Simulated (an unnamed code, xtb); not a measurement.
**C3H6Cl2: which of two isomers lies lower**

We compare a, `CC(C)(Cl)Cl`, a singlet, with b, `CCC(Cl)Cl`, a singlet. Both are isolated molecules in the gas phase, relaxed with PBE-D3(BJ)/def2-SVP; each stands in its lowest conformer found.

Quicker runs give these differences E(b) − E(a): GFN2-xTB +24.1 kJ/mol; HF/STO-3G +11.3 kJ/mol (at GFN2-xTB geometries); r2SCAN-D4/def2-SVP +16.5 kJ/mol (at GFN2-xTB geometries).

Q: Estimate E(b) − E(a) at the level CCSD(T)/def2-SVP + ΔMP2/def2-TZVPP.

A: Calculated at CCSD(T)/def2-SVP + ΔMP2/def2-TZVPP: E(b) − E(a) = +15.6 kJ/mol, so structure a lies lower.

How the difference moves with the method:

```json
{"level": "GFN2-xTB", "geometry": "GFN2-xTB", "E(b) − E(a) (kJ/mol)": "+24.1", "departure from the last row (kJ/mol)": "+8.5", "job, with rough time for the two": "optimisation"}
{"level": "HF/STO-3G", "geometry": "GFN2-xTB", "E(b) − E(a) (kJ/mol)": "+11.3", "departure from the last row (kJ/mol)": "−4.4", "job, with rough time for the two": "single point, 0.34 s"}
{"level": "r2SCAN-D4/def2-SVP", "geometry": "GFN2-xTB", "E(b) − E(a) (kJ/mol)": "+16.5", "departure from the last row (kJ/mol)": "+0.9", "job, with rough time for the two": "single point, 4.4 s"}
{"level": "PBE-D3(BJ)/def2-SVP", "geometry": "PBE-D3(BJ)/def2-SVP", "E(b) − E(a) (kJ/mol)": "+11.9", "departure from the last row (kJ/mol)": "−3.8", "job, with rough time for the two": "optimisation, 15 s"}
{"level": "HF/def2-SVP", "geometry": "PBE-D3(BJ)/def2-SVP", "E(b) − E(a) (kJ/mol)": "+11.3", "departure from the last row (kJ/mol)": "−4.4", "job, with rough time for the two": "part of the CCSD(T) run"}
{"level": "MP2/def2-SVP", "geometry": "PBE-D3(BJ)/def2-SVP", "E(b) − E(a) (kJ/mol)": "+18.8", "departure from the last row (kJ/mol)": "+3.1", "job, with rough time for the two": "part of the CCSD(T) run"}
{"level": "CCSD(T)/def2-SVP", "geometry": "PBE-D3(BJ)/def2-SVP", "E(b) − E(a) (kJ/mol)": "+16.9", "departure from the last row (kJ/mol)": "+1.3", "job, with rough time for the two": "single point"}
{"level": "CCSD(T)/def2-SVP + ΔMP2/def2-TZVPP", "geometry": "PBE-D3(BJ)/def2-SVP", "E(b) − E(a) (kJ/mol)": "+15.6", "departure from the last row (kJ/mol)": "", "job, with rough time for the two": "single point, 34 s"}
```

As drawn, both hold the same kinds of bond in the same numbers. Structure a has 2 methyl groups, b 1.

The levels shown agree on the order. The largest departure from CCSD(T)/def2-SVP + ΔMP2/def2-TZVPP is that of GFN2-xTB, 8.5 kJ/mol. The last row adds to CCSD(T) the change of the MP2 difference between the two basis sets, here −1.3 kJ/mol.

With harmonic frequencies from PBE-D3(BJ)/def2-SVP (ideal gas, rigid rotor, one conformer each, 298.15 K, 1 atm): on the last row, ΔE + ΔZPE = +18.4, ΔH = +18.2, ΔG = +15.2 kJ/mol.

The correlated steps freeze 13 core orbitals. Codes used: unnamed code, xtb 6.7.1; the last row on 2 threads of Arm Neoverse V2 on a shared host.
